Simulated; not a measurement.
System: bcc V. Method: PBE0-D3(BJ) (plane waves, PAW).

Input file:

Input:
```yaml
crystal:
  lattice:
    - [-1.4322093842, 1.4322093842, 1.4322093842]
    - [1.4322093842, -1.4322093842, 1.4322093842]
    - [1.4322093842, 1.4322093842, -1.4322093842]
  atoms:
    - { symbol: V, position: [0.0, 0.0, 0.0] }
basis:
  ecutwfc: 460
  ecutrho_ratio: 4
  xc_grid: 2
kpoints:
  mp_grid: { grid: [14, 14, 14] }
hamiltonian:
  xc: pbe0
  dispersion: d3bj
  pseudopotentials: { kind: paw }
scf:
  occupations: { method: fermi_dirac, width: 0.05 }
  convergence: { dr2_threshold: 0.0000000001 }
output:
  forces: false
  stress: true
  eigenvalues: true
```

### Question
How many irreducible k-points, plane waves at Γ does the program set up, and what pressure does the run end with?

### Answer
104 irreducible k-points, 249 plane waves at Γ; P = 13.70 GPa, so the cell is compressed on average and its volume would grow at this level.

Output (set-up and result lines):

```
WARN output.stress: scf.exx.energy_threshold = 1e-6 eV is looser than the 1e-8 eV advised for a stress under a hybrid functional (1e-8 eV for each atom of the …
Crystal: 1 atoms, lattice volume = 11.751 Å³
Basis set: ecut = 460 eV, 249 PW (Γ), exchange–correlation on 36×36×36 points (8 copies of the dense FFT grid, shifted against one another)
Bands: 11, of which v1, the nominal top of the filled ones, is band 7 counted from 1 (6 counted from 0)
Symmetry: 48 space group operations
Space group: Im-3m (ITA 229), of the structure as read, at distance tolerance 2.3e-5 Å
k-points: 104 of 2744
Functional: x = pbe(κ = 0.804, μ = 0.2195149727645171), c = pbe(β = 0.06672455060314922), warm-up for x = 0.75 pbe(κ = 0.804, μ = 0.2195149727645171) + 0.25 exact, c = pbe(β = 0.06672455060314922)
SCF iter   1: F=—  HF=-2913.144521 eV  |F-HF|=—  |Δ(HF+E_count)|=         —  Δρ=8.21e-3  dr2=2.11e-3
SCF iter   2: F=—  HF=-2913.144515 eV  |F-HF|=—  |Δ(HF+E_count)|=   6.13e-6  Δρ=4.07e-3  dr2=4.49e-4
  ...
SCF 1 converged in 6 iterations: F = -2913.144528 eV  dr2 = 9.37e-11
Crystal: 1 atoms, lattice volume = 11.751 Å³
Initial density: handed on by an earlier stage of this run
Functional: x = 0.75 pbe(κ = 0.804, μ = 0.2195149727645171) + 0.25 exact, c = pbe(β = 0.06672455060314922)
SCF 2 converged in 6 iterations: F = -2911.799021 eV  dr2 = 6.27e-11
Crystal: 1 atoms, lattice volume = 11.751 Å³
SCF 3 converged in 7 iterations: F = -2911.814209 eV  dr2 = 3.55e-12
Crystal: 1 atoms, lattice volume = 11.751 Å³
SCF 4 converged in 4 iterations: F = -2911.815868 eV  dr2 = 5.26e-11
Crystal: 1 atoms, lattice volume = 11.751 Å³
Crystal: 1 atoms, lattice volume = 11.751 Å³
Crystal: 1 atoms, lattice volume = 11.751 Å³
SCF 7 converged in 3 iterations: F = -2911.816413 eV  dr2 = 3.90e-12
Crystal: 1 atoms, lattice volume = 11.751 Å³
Crystal: 1 atoms, lattice volume = 11.751 Å³
SCF 9 converged in 3 iterations: F = -2911.816413 eV  dr2 = 2.47e-12
Crystal: 1 atoms, lattice volume = 11.751 Å³
Crystal: 1 atoms, lattice volume = 11.751 Å³
SCF iter   2: F=—  HF=-2911.816434 eV  |F-HF|=—  |Δ(HF+E_count)|=   3.22e-9  Δρ=1.62e-7  dr2=2.93e-10
SCF iter   3: F=-2911.816434 eV  HF=-2911.816434 eV  |F-HF|=7.28e-12  |Δ(HF+E_count)|=   1.14e-9  Δρ=3.05e-7  dr2=7.43e-12
SCF 11 converged in 3 iterations: F = -2911.816434 eV  dr2 = 7.43e-12
Free energy (F): -2911.816413 eV
Internal energy: -2911.815069 eV  (E = F + TS)
E sigma→0 (E₀):  -2911.815741 eV
Fermi energy:    19.098514 eV
--- Stress (GPa, compression-positive) ---
       13.698597       0.000000      -0.000000
        0.000000      13.698597       0.000000
        0.000000      -0.000000      13.698597
  P = ⅓ Tr σ = 13.6986 GPa (136.986 kbar)
```

The cell is one volume of an energy–volume scan, off the minimum.

The PAW data were made under PBE.

Note: the run warned that the count of filled bands differs between k points.

The program is a quantum-chemistry and plane-wave code.
